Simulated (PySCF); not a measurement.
Potential energy surface of CH₂, singlet (an excited state: the ground state is a triplet): symmetric bend, bond length relaxed. Scanned: H-C-H angle. Other coordinates (C-H bond length) were minimised at PBE0/def2-TZVP. Each profile is relative to its own lowest point.

```
a / °      A      B      C
-----  -----  -----  -----
180    143.1  143.0  133.8
172    139.1  139.2  130.4
164    127.7  128.2  120.7
156    110.1  111.3  105.5
148     88.6   90.5   86.5
140     65.3   67.9   65.5
132     42.8   45.8   44.6
124     23.3   26.3   26.0
116      8.6   11.2   11.3
108      0.4    2.1    2.2
100      0.0    0.0    0.0
92       8.5    6.0    5.7
84      26.9   20.8   20.1
76      55.5   45.1   43.9
68      94.7   79.0   77.4
60     143.9  122.7  120.7
```

Energies in kJ/mol.

### Question
Assign the columns to these levels of theory: PySCF 2.14.0 with B3LYP/cc-pVTZ; MP2 on RHF/cc-pVTZ, 1 core orbital frozen (PySCF); RHF/cc-pVTZ in PySCF.

### Answer
A is RHF; B is MP2; C is B3LYP.
